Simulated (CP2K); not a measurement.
# CH3 (methyl radical) at UPBE0/TZV2P-MOLOPT-PBE0-GTH (core potential)

What is the energy change on altering one bond length of CH3 (methyl radical) at UPBE0/TZV2P-MOLOPT-PBE0-GTH (core potential)? 

The results are computed with CP2K 2026.2.

1 further run of the same task is left out (set aside as unsound or not needed).

## Step 1: The molecule

CH3 has 4 atoms, charge 0, and is taken as a doublet. As SMILES, `[CH3]`. The shape is that of a PBE0-D4/def2-TZVP optimisation.

Bond lengths: C1–H2 1.080 Å, C1–H3 1.080 Å, C1–H4 1.080 Å. Angles: H2–C1–H3 120.0°, H2–C1–H4 120.0°, H3–C1–H4 120.0°.

## Step 2: A single-point energy at UPBE0/TZV2P-MOLOPT-PBE0-GTH (core potential)

Input file calc.inp:

```
&GLOBAL
  PROJECT_NAME calc
  RUN_TYPE ENERGY
  PRINT_LEVEL MEDIUM
&END GLOBAL

&FORCE_EVAL
  METHOD QUICKSTEP
  &DFT
    BASIS_SET_FILE_NAME BASIS_MOLOPT_UZH
    BASIS_SET_FILE_NAME BASIS_ADMM_UZH
    POTENTIAL_FILE_NAME POTENTIAL_UZH
    MULTIPLICITY 2
    LSD T
    &QS
      METHOD GPW
      EPS_DEFAULT 1.0E-10
    &END QS
    ! plane-wave cutoff in Ry
    &MGRID
      CUTOFF 400
      REL_CUTOFF 50
      NGRIDS 4
    &END MGRID
    &POISSON
      PERIODIC NONE
      POISSON_SOLVER MULTIPOLE
    &END POISSON
    ! self-consistent field
    &SCF
      SCF_GUESS ATOMIC
      EPS_SCF 1.0E-06
      MAX_SCF 80
      ADDED_MOS 10
      &DIAGONALIZATION
        ALGORITHM STANDARD
      &END DIAGONALIZATION
      &MIXING
        METHOD DIRECT_P_MIXING
        ALPHA 0.4
      &END MIXING
    &END SCF
    &XC
      &XC_FUNCTIONAL
        &PBE
          SCALE_X 0.75
          SCALE_C 1.0
        &END PBE
      &END XC_FUNCTIONAL
      &HF
        FRACTION 0.25
        &SCREENING
          EPS_SCHWARZ 1.0E-09
        &END SCREENING
        &MEMORY
          MAX_MEMORY 1050
        &END MEMORY
      &END HF
    &END XC
    &AUXILIARY_DENSITY_MATRIX_METHOD
      ADMM_TYPE ADMMS
      EXCH_CORRECTION_FUNC PBEX
    &END AUXILIARY_DENSITY_MATRIX_METHOD
    ! extra output
    &PRINT
      &MOMENTS
        PERIODIC F
        REFERENCE COM
        MAX_MOMENT 1
      &END MOMENTS
      &MO ON
        ENERGIES T
        OCCUPATION_NUMBERS T
        NDIGITS 6
        &EACH
          QS_SCF 0
        &END EACH
        ADD_LAST NUMERIC
      &END MO
      &HIRSHFELD OFF
      &END HIRSHFELD
    &END PRINT
  &END DFT
  &SUBSYS
    &CELL
      ABC 8.7 8.6 8.2
      PERIODIC NONE
    &END CELL
    &COORD
      C      0.000000     0.000000     0.000000
      H      0.091200     0.901900     0.587200
      H     -0.883200    -0.167600    -0.598700
      H      0.792000    -0.734300     0.011400
    &END COORD
    &TOPOLOGY
      &CENTER_COORDINATES
      &END CENTER_COORDINATES
    &END TOPOLOGY
    &KIND C
      BASIS_SET ORB TZV2P-MOLOPT-PBE0-GTH-q4
      BASIS_SET AUX_FIT admm-tzp-q4
      POTENTIAL GTH-PBE0-q4
    &END KIND
    &KIND H
      BASIS_SET ORB TZV2P-MOLOPT-PBE0-GTH-q1
      BASIS_SET AUX_FIT admm-tzp-q1
      POTENTIAL GTH-PBE0-q1
    &END KIND
  &END SUBSYS
&END FORCE_EVAL
```

Started as:

```bash
$ OMP_NUM_THREADS=1 cp2k.psmp -i calc.inp > calc.out 2>&1
```

Output:

```text
CP2K| version string:                                       CP2K version 2026.2
[...]
 GLOBAL| Method name                                                        CP2K
[...]
 GLOBAL| Run type                                                         ENERGY
[...]
 DFT| Spin unrestricted (spin-polarized) Kohn-Sham calculation               UKS
 DFT| Multiplicity                                                             2
[...]
 DFT| Charge                                                                   0
[...]
 FUNCTIONAL| PBE:
 QS| Method:                                                                 GPW
[...]
 QS| Density cutoff [a.u.]:                                                200.0
[...]
 QS| Relative density cutoff [a.u.]:                                        25.0
[...]
                             - Atoms:                                          4
[...]
                             - Spherical basis functions:                     71
[...]
 Number of electrons:                                                          4
[...]
     1 P_Mix/Diag. 0.40E+00    3.6     0.66914707        -6.6201709503 -6.62E+00
[...]
    15 DIIS/Diag.  0.18E-06    3.3     0.00000021        -7.4130478937 -2.49E-11
  *** SCF run converged in    15 steps ***
[...]
  Overlap energy of the core charge distribution:               0.00000138177405
  Self energy of the core charge distribution:                -17.49007158793661
  Core Hamiltonian energy:                                      5.60817229144456
  Hartree energy:                                               7.25612599970133
  Exchange-correlation energy:                                 -2.13910648264597
  Hartree-Fock Exchange energy:                                -0.64816949602220
  Total energy:                                                -7.41304789368484
[...]
  Ideal and single determinant S**2 :                    0.750000       0.755163
[...]
                     Mulliken Population Analysis
 #  Atom  Element  Kind  Atomic population (alpha,beta) Net charge  Spin moment
       1     C        1         2.639488     1.571503    -0.210990     1.067985
       2     H        2         0.453481     0.476142     0.070376    -0.022661
       3     H        2         0.453490     0.476151     0.070359    -0.022661
       4     H        2         0.453541     0.476204     0.070255    -0.022663
 # Total charge and spin        4.000000     3.000000    -0.000000     1.000000
[...]
  Dipole moment [Debye]
    X= -0.1389489E-03 Y=  0.3345556E-03 Z= -0.6659725E-04  Total=      0.0003683
 ENERGY| Total FORCE_EVAL ( QS ) energy [hartree]             -7.413047893684841
[...]
```

It took 52 s on 1 thread of Arm Neoverse V1, shared host; peak memory 0.82 GiB.

## Step 3: The distorted shape, same level

Input file molecule.xyz:

```xyz
4

C      0.706523     0.134073     0.478935
H      0.797723     1.035973     1.066135
H     -0.883200    -0.167600    -0.598700
H      1.498523    -0.600227     0.490335
```

Input file calc.inp:

```
&FORCE_EVAL
  METHOD Quickstep
  &DFT
    BASIS_SET_FILE_NAME BASIS_MOLOPT_UZH
    BASIS_SET_FILE_NAME BASIS_ADMM_UZH
    POTENTIAL_FILE_NAME POTENTIAL_UZH
    MULTIPLICITY 2
    UKS T
    &QS
      METHOD GPW
      EPS_DEFAULT 1.0E-10
    &END QS
    ! real-space grids
    &MGRID
      CUTOFF 400
      REL_CUTOFF 50
      NGRIDS 4
    &END MGRID
    ! isolated system
    &POISSON
      PERIODIC NONE
      POISSON_SOLVER MULTIPOLE
    &END POISSON
    ! self-consistent field
    &SCF
      SCF_GUESS ATOMIC
      EPS_SCF 1.0E-06
      MAX_SCF 50
      &OT
        MINIMIZER DIIS
        PRECONDITIONER FULL_ALL
      &END OT
      &OUTER_SCF
        EPS_SCF 1.0E-06
        MAX_SCF 10
      &END OUTER_SCF
    &END SCF
    &XC
      &XC_FUNCTIONAL
        &PBE
          SCALE_X 0.75
          SCALE_C 1.0
        &END PBE
      &END XC_FUNCTIONAL
      ! exact exchange
      &HF
        FRACTION 0.25
        &SCREENING
          EPS_SCHWARZ 1.0E-09
        &END SCREENING
        &MEMORY
          MAX_MEMORY 1050
        &END MEMORY
      &END HF
    &END XC
    &AUXILIARY_DENSITY_MATRIX_METHOD
      ADMM_TYPE ADMMS
      EXCH_CORRECTION_FUNC PBEX
    &END AUXILIARY_DENSITY_MATRIX_METHOD
    ! extra output
    &PRINT
      &MOMENTS
        PERIODIC F
        REFERENCE COM
        MAX_MOMENT 1
      &END MOMENTS
      &MO_CUBES
        NLUMO 3
        NHOMO -1
        WRITE_CUBE F
      &END MO_CUBES
      &HIRSHFELD OFF
      &END HIRSHFELD
    &END PRINT
  &END DFT
  &SUBSYS
    ! box in angstrom
    &CELL
      ABC 9.4 8.6 8.7
      PERIODIC NONE
    &END CELL
    &TOPOLOGY
      COORD_FILE_NAME molecule.xyz
      COORD_FILE_FORMAT XYZ
      &CENTER_COORDINATES
      &END CENTER_COORDINATES
    &END TOPOLOGY
    &KIND C
      BASIS_SET ORB TZV2P-MOLOPT-PBE0-GTH-q4
      BASIS_SET AUX_FIT admm-tzp-q4
      POTENTIAL GTH-PBE0-q4
    &END KIND
    &KIND H
      BASIS_SET ORB TZV2P-MOLOPT-PBE0-GTH-q1
      BASIS_SET AUX_FIT admm-tzp-q1
      POTENTIAL GTH-PBE0-q1
    &END KIND
  &END SUBSYS
&END FORCE_EVAL

&GLOBAL
  PROJECT_NAME calc
  RUN_TYPE ENERGY
  PRINT_LEVEL MEDIUM
&END GLOBAL
```

Started as:

```bash
$ OMP_NUM_THREADS=1 cp2k.psmp -i calc.inp -o calc.out
```

Output (excerpt; [...] marks lines left out):

```text
CP2K| version string:                                       CP2K version 2026.2
[...]
 GLOBAL| Method name                                                        CP2K
[...]
 GLOBAL| Run type                                                         ENERGY
[...]
 DFT| Spin unrestricted (spin-polarized) Kohn-Sham calculation               UKS
 DFT| Multiplicity                                                             2
[...]
 DFT| Charge                                                                   0
[...]
 FUNCTIONAL| PBE:
 QS| Method:                                                                 GPW
[...]
 QS| Density cutoff [a.u.]:                                                200.0
[...]
 QS| Relative density cutoff [a.u.]:                                        25.0
[...]
                             - Atoms:                                          4
[...]
                             - Spherical basis functions:                     71
[...]
 Number of electrons:                                                          4
[...]
     1 OT DIIS     0.15E+00    4.3     0.08205592        -6.3608776682 -6.36E+00
[...]
    26 OT DIIS     0.15E+00    4.1     0.00000065        -7.2760868586 -1.64E-10
  *** SCF run converged in    26 steps ***
[...]
  Overlap energy of the core charge distribution:               0.00000092120542
  Self energy of the core charge distribution:                -17.49007158793661
  Core Hamiltonian energy:                                      5.28684432122027
  Hartree energy:                                               7.56261709659282
  Exchange-correlation energy:                                 -2.02577778484500
  Hartree-Fock Exchange energy:                                -0.60969982481776
  Total energy:                                                -7.27608685858086
[...]
                     Mulliken Population Analysis
 #  Atom  Element  Kind  Atomic population (alpha,beta) Net charge  Spin moment
       1     C        1         2.894274     1.366778    -0.261051     1.527496
       2     H        2         0.444857     0.461627     0.093515    -0.016770
       3     H        2         0.215920     0.709871     0.074208    -0.493951
[...]
  Dipole moment [Debye]
    X=  0.3390323E+00 Y=  0.6478429E-01 Z=  0.2305841E+00  Total=      0.4151011
[...]
 HOMO - LUMO gap [eV] :    7.488386
 ENERGY| Total FORCE_EVAL ( QS ) energy [hartree]             -7.276086858580856
[...]
```

It took 1.9 min on 1 thread of Arm Neoverse V1, shared host; peak memory 0.95 GiB.

## Step 4: What came out

Level: UPBE0/TZV2P-MOLOPT-PBE0-GTH (core potential).

| quantity | value |
| --- | --- |
| first shape: total energy | -7.41305 Eh |
| first shape: dipole moment | 0.00 D |
| first shape: HOMO energy (highest over α and β) | -6.89 eV |
| first shape: LUMO energy (lowest over α and β) | -1.34 eV |
| first shape: ⟨S²⟩ | 0.755 |
| distorted shape: total energy | -7.27609 Eh |
| distorted shape: dipole moment | 0.42 D |
| distorted shape: HOMO energy (highest over α and β) | -7.22 eV |
| distorted shape: LUMO energy (lowest over α and β) | -1.51 eV |
| distorted shape: ⟨S²⟩ | 0.981 |
| energy change with the C1–H3 bond stretched from 1.080 to 1.944 Å | 3.727 eV |

In words: With the C1–H3 bond stretched from 1.080 to 1.944 Å the energy rises by 3.73 eV (86 kcal/mol). ⟨S²⟩ (distorted shape) is 0.98 where a pure doublet has 0.75: the reference is spin-contaminated.
